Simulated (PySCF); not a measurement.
Telling isomers of C3H5NO apart by NMR

Theory: geometry from PBE0-D3(BJ)/def2-SVP, GIAO PBE0/pcSseg-1 shieldings, J: B3LYP/pcJ-1 (spin–dipole term left out of most H,H and C,H couplings), in PySCF 2.14.0 with density-fitted response routines (relativity neglected, one computed conformer, isolated molecule, rapidly exchanging positions averaged).

References, each an isolated molecule treated in the same way: TMS for ¹H and ¹³C. Multiplet labels drop J under 1 Hz and among equivalent protons, and merge close values. Unscaled 3J(H,H) run several per cent high. Vicinal couplings that depend on rotamer populations or ring flexing (ring, CH–CH, X–H and H–F types) are those of the one conformer. Acid and N–H amide carbonyl carbons lie up to 10 ppm further downfield in solution (hydrogen bonding). Shifts are as computed. Against solution values, carbons near 30 ppm lie about +2 ppm off and those near 130 ppm about +5 ppm. Of 1211 compounds with measured shifts, 218 miss one by over three times the rms of a fit or turn the order of signals round; such compounds aren't used in these exercises. OH and NH positions are gas-phase values without hydrogen bonding to other molecules.

(1) Tabulate the signals of `C=CNC=O`, `CCN=C=O`, `COCC#N` and their relative energies.

(2) What is the quickest way to tell C=CNC=O from CCN=C=O?

(3) What is the quickest way to tell C=CNC=O from COCC#N?

(4) What is the quickest way to tell CCN=C=O from COCC#N?

Answers

(1) 
| SMILES | carbon types | δC | δH | E rel. (kcal/mol) |
| --- | --- | --- | --- | --- |
| C=CNC=O | 2×CH 1×CH2 | 157.1, 134.4, 96.5 | 7.84 (q, 1H), 7.27 (m, 1H), 5.74 (br, 1H), 4.58 (dd, 1H), 4.55 (d, 1H) | 9.9 |
| CCN=C=O | 1×C 1×CH2 1×CH3 | 123.8, 38.2, 20.1 | 3.20 (q, 2H), 1.30 (t, 3H) | 0.0 |
| COCC#N | 1×C 1×CH2 1×CH3 | 120.5, 58.3, 58.1 | 3.94 (s, 2H), 3.39 (s, 3H) | 32.0 |

Energies are electronic energies at PBE0/pcSseg-1 on these geometries, without zero-point or thermal terms, each for the one conformer computed, which needn't be the lowest.

(2) Both give the same number of carbon signals, but DEPT or the intensities differ. The first has an amide carbonyl carbon (CH) at 157.1 ppm, the second a central carbon of a heterocumulene (C) at 123.8 ppm. In the proton spectra the most deshielded non-exchanging signals are 7.84 (q, J = 1.2 Hz, 1H) and 3.20 (q, J = 7.9 Hz, 2H).

(3) Both give the same number of carbon signals, but DEPT or the intensities differ. The first has an amide carbonyl carbon (CH) at 157.1 ppm, the second a nitrile carbon (C) at 120.5 ppm. In the proton spectra the most deshielded non-exchanging signals are 7.84 (q, J = 1.2 Hz, 1H) and 3.94 (s, 2H).

(4) Both give the same number of carbon signals, with the same numbers of each carbon type, so the positions decide. The first has a methyl carbon (CH3) at 20.1 ppm, the second a methyl carbon bonded to O (CH3) at 58.3 ppm. Their most deshielded carbons lie at 123.8 and 120.5 ppm. In the proton spectra the most deshielded non-exchanging signals are 3.20 (q, J = 7.9 Hz, 2H) and 3.94 (s, 2H).

Wall time of the runs with 10 atoms in the input: PBE0/pcSseg-1 NMR shielding (3 runs), 6.5 to 9.5 s each; B3LYP/pcJ-1 indirect spin-spin coupling (3 runs), 13 to 18 s each. They ran on one thread of Arm Neoverse V1 or Intel Xeon Platinum 8488C. The times give a sense of scale, and aren't a controlled comparison. The hosts were shared with other jobs, which can slow a run.
